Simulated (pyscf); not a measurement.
Single points on ωB97X-D3(BJ)/def2-SVP structures (PySCF, gas phase). Correlated levels are frozen-core, on RHF or UHF. ΔMP2 is the change of the MP2 total energy from the triple- to the quadruple-zeta basis.

### Question
PBE/def2-TZVP puts the barrier of H₃Si–AsH₂ (SMILES [SiH3][AsH2]) + SiH₂ (SMILES [SiH2]) [singlet] → H₂Si=AsH (SMILES [SiH2]=[AsH]) + SiH₄ (SMILES [SiH4]) (concerted two-bond exchange; singlet surface; As–Si, As–H broken, As–Si, H–Si formed) at -1.4 kJ/mol and the reaction energy at -123.2 kJ/mol, from the separated reactants. What do PBE0-D3(BJ)/def2-TZVP, M06-2X/def2-TZVP, CCSD(T)/def2-TZVPP + ΔMP2(QZVPP) give on the same structures?

### Answer
PBE0-D3(BJ): ΔE‡ = 7.9 kJ/mol, ΔE = -117.7 kJ/mol; M06-2X: ΔE‡ = 31.6 kJ/mol, ΔE = -111.3 kJ/mol; CCSD(T): ΔE‡ = 41.2 kJ/mol, ΔE = -115.7 kJ/mol. PBE's barrier lies under all of them, by 9.3 to 42.6 kJ/mol. Its reaction energy lies under all of them, by 5.5 to 11.9 kJ/mol. On the reactant side the descent ends in an adduct with a As–Si contact, 123.4 kJ/mol under the separated species and 148.8 kJ/mol under the saddle at ωB97X-D3(BJ)/def2-TZVP. At PBE the saddle lies under the separated reactants, which points to a path from their complex (located at ωB97X-D3(BJ) alone). What is counted as formed (As–Si) is already present as a longer contact in the reactant adduct; forming that adduct is a step of its own. At ωB97X-D3(BJ)/def2-TZVP the barrier from the zero used here is 25.4 kJ/mol. The same reactants have a lower exit, to H₃Si–SiH₂–AsH₂ (barrier +9.5 kJ/mol at ωB97M-D3(BJ)/def2-TZVP, against +45.3 kJ/mol here). One saddle was located; it need not be the lowest between these sides. The CCSD(T) − MP2 part came from the unnamed code, without density fitting, on the same reference. The frozen core leaves the outer d or s,p core shells of the metals and heavy elements correlated in the MP2 and CC values, and def2-TZVPP describes them poorly, which can shift differences by a few kcal/mol. Elements up to Kr have no core potential and no relativistic terms here.
